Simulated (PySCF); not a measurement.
Isomers of C4H9NO, one conformer each; single-point electronic energies without zero-point terms and without any empirical dispersion term.

Computed with PySCF at wB97X-D/pcSseg-2, non-relativistic, each on one gas-phase PBE0-D3(BJ)/def2-TZVP geometry that isn't relaxed in the solvent. The solvent is an IEF-PCM continuum (Bondi radii, 1.10 Å for H, scaled by 1.2). Specific hydrogen bonds and non-electrostatic terms are outside this model.

```tsv
isomer	relative energy, gas (kcal/mol)	dipole (D)
`CC(C)C(N)=O`	0.0	3.76
`CCCC(N)=O`	0.3	3.70
`CCNC(C)=O`	3.4	3.81
`CCC(=O)NC`	5.3	3.75
`O=C(N(C)C)C`	12.5	3.95
`CCN(C)C=O`	14.3	4.26
`C1COCCN1`	33.7	1.28
```

Question: How do the relative energies look in chloroform (ε = 4.711)?

Answer: 
```
       isomer  relative energy, solvent (kcal/mol)  E(solvent) − E(gas) (kcal/mol)  dipole in solvent (D)
`CC(C)C(N)=O`                                  0.0                            -6.7                   4.76
  `CCCC(N)=O`                                  0.3                            -6.7                   4.67
  `CCNC(C)=O`                                  4.0                            -6.1                   4.81
  `CCC(=O)NC`                                  6.4                            -5.6                   4.77
`O=C(N(C)C)C`                                 13.9                            -5.3                   4.98
  `CCN(C)C=O`                                 15.6                            -5.4                   5.22
   `C1COCCN1`                                 36.3                            -4.1                   1.64
```

The order is unchanged. Conformers: `[CH3:1][CH:2]([CH3:3])[C:4]([NH2:5])=[O:6]` with C1–C2–C4–N5 121°, C2–C4–N5–H 180° and -1°; `[CH3:1][CH2:2][CH2:3][C:4]([NH2:5])=[O:6]` with C1–C2–C3–C4 180°, C2–C3–C4–N5 -176°, C3–C4–N5–H 2° and 180°; `[CH3:1][CH2:2][NH:3][C:4]([CH3:5])=[O:6]` with C1–C2–N3–C4 -82°, C2–N3–C4–C5 175°; `[CH3:1][CH2:2][C:3](=[O:4])[NH:5][CH3:6]` with C1–C2–C3–O4 -6°, C2–C3–N5–C6 179°; `[CH3:1][C:2](=[O:3])[N:4]([CH3:5])[CH3:6]` with C1–C2–N4–C5 -178°; `[CH3:1][CH2:2][N:3]([CH3:4])[CH:5]=[O:6]` with C1–C2–N3–C4 -70°, C2–N3–C5–O6 -179°; `[CH2:1]1[CH2:2][O:3][CH2:4][CH2:5][NH:6]1` with N6–C1–C2–O3 -55°, C1–C2–O3–C4 58°, C2–O3–C4–C5 -58°, O3–C4–C5–N6 54°. The gains span 2.6 kcal/mol, the gas-phase energies 33.7 kcal/mol.

Run times: 14 timed runs behind this (wB97X-D/pcSseg-2 NMR shielding; inputs of 15 atoms) needed 39 to 69 s of wall time each (median 65 s), on one thread of various AMD EPYC and Arm Neoverse processors. The hosts were shared with other jobs, which can slow a run.
